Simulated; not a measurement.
Program: an electronic-structure code.

Input file:

```yaml
crystal:
  periodic: [false, false, false]
  atoms:
    - { symbol: Al, position_ang: [-1.367607, 0.769758, -1.34159] }
    - { symbol: Si, position_ang: [0.716744, 0.272893, -0.125679] }
    - { symbol: P, position_ang: [0.479865, -1.701717, 1.162711] }
    - { symbol: H, position_ang: [-1.940975, -0.296083, -2.416637] }
    - { symbol: H, position_ang: [-2.179373, 2.147122, -1.073329] }
    - { symbol: H, position_ang: [1.219343, 1.423271, 0.732896] }
    - { symbol: H, position_ang: [1.837292, -0.060896, -1.09755] }
    - { symbol: H, position_ang: [1.698598, -1.500939, 1.951307] }
    - { symbol: H, position_ang: [-0.375387, -1.099608, 2.19067] }
basis:
  gaussian: { orbitals: "6-31G" }
hamiltonian:
  xc: pbe
  dispersion: d4
neb:
  order_check: false
  images: 0
  f_tol: 0.2
  max_iterations: 8
  initial_path: idpp
  final_atoms:
    - { symbol: Al, position_ang: [-1.22402519, 0.57241311, -1.16128761] }
    - { symbol: Si, position_ang: [0.99991324, 0.49105969, -0.14302045] }
    - { symbol: P, position_ang: [0.87286947, -1.1332218, 1.59202713] }
    - { symbol: H, position_ang: [-1.61412806, -0.50173362, -2.31206084] }
    - { symbol: H, position_ang: [-2.36250453, 1.54565423, -0.5394185] }
    - { symbol: H, position_ang: [1.47442603, 1.7494199, 0.55704792] }
    - { symbol: H, position_ang: [2.13311954, 0.01278718, -1.02967331] }
    - { symbol: H, position_ang: [0.16740591, -2.15505579, 0.8107419] }
    - { symbol: H, position_ang: [-0.35857641, -0.6275219, 2.20844277] }
```

Run as:

```bash
$ dft run input.yaml --threads 1 --pin off --max-ram 2048MiB --backend cpu --events-out ev --progress --plain --runs-dir out
```

Question: What happens when this is run?

Answer: The program refused the input.

```
Error: invalid value for `neb.images`: must be ≥ 1; got 0
```

The PBE-D4/6-31G path search behind this (9 atoms in its input) lasted 0.05 s of wall time on one thread of Intel Xeon at 2.5 GHz (Skylake/Cascade Lake). The host was shared, and the program was a development build.
